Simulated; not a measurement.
The C3–H7 bond of C3H6 (SMILES C=CC) is stretched (multiplicity 1, the rest rigid).
Geometry at rest (charge 0, multiplicity 1):
```json
[
 {"atom": "C", "x (Å)": "1.2457", "y (Å)": "0.0705", "z (Å)": "-0.3490"},
 {"atom": "C", "x (Å)": "0.1804", "y (Å)": "-0.1457", "z (Å)": "0.4117"},
 {"atom": "C", "x (Å)": "-1.2391", "y (Å)": "0.0524", "z (Å)": "-0.0161"},
 {"atom": "H", "x (Å)": "1.1503", "y (Å)": "0.4191", "z (Å)": "-1.3716"},
 {"atom": "H", "x (Å)": "2.2501", "y (Å)": "-0.0922", "z (Å)": "0.0203"},
 {"atom": "H", "x (Å)": "0.3269", "y (Å)": "-0.4950", "z (Å)": "1.4307"},
 {"atom": "H", "x (Å)": "-1.7432", "y (Å)": "0.7819", "z (Å)": "0.6245"},
 {"atom": "H", "x (Å)": "-1.3004", "y (Å)": "0.4026", "z (Å)": "-1.0474"},
 {"atom": "H", "x (Å)": "-1.8062", "y (Å)": "-0.8796", "z (Å)": "0.0640"}
]
```

Frozen-core correlation.

The values were computed with Gaussian orbitals.

FIC-MRCISD+Q on CASSCF(2,2)/cc-pVDZ, total energies (hartree):

| R (Å) | CASSCF | MRCISD | weight c² of the reference |
|---|---|---|---|
| 1.094 | -117.097872 | -117.491124 | 0.87837 |
| 1.914 | -117.000062 | -117.385102 | 0.87778 |
| 3.501 | -116.942796 | -117.323719 | 0.87757 |

Question: Add the Davidson correction (E_MRCISD − E_CASSCF)(1 − c²)/c² and give the energies above the first point at the three levels.

Answer: 
Corrections (hartree): -0.054453, -0.053612, -0.053142. Above the first point (kcal/mol):
- R = 1.914 Å: CASSCF 61.4, MRCISD 66.5, with the correction 67.1
- R = 3.501 Å: CASSCF 97.3, MRCISD 105.0, with the correction 105.9
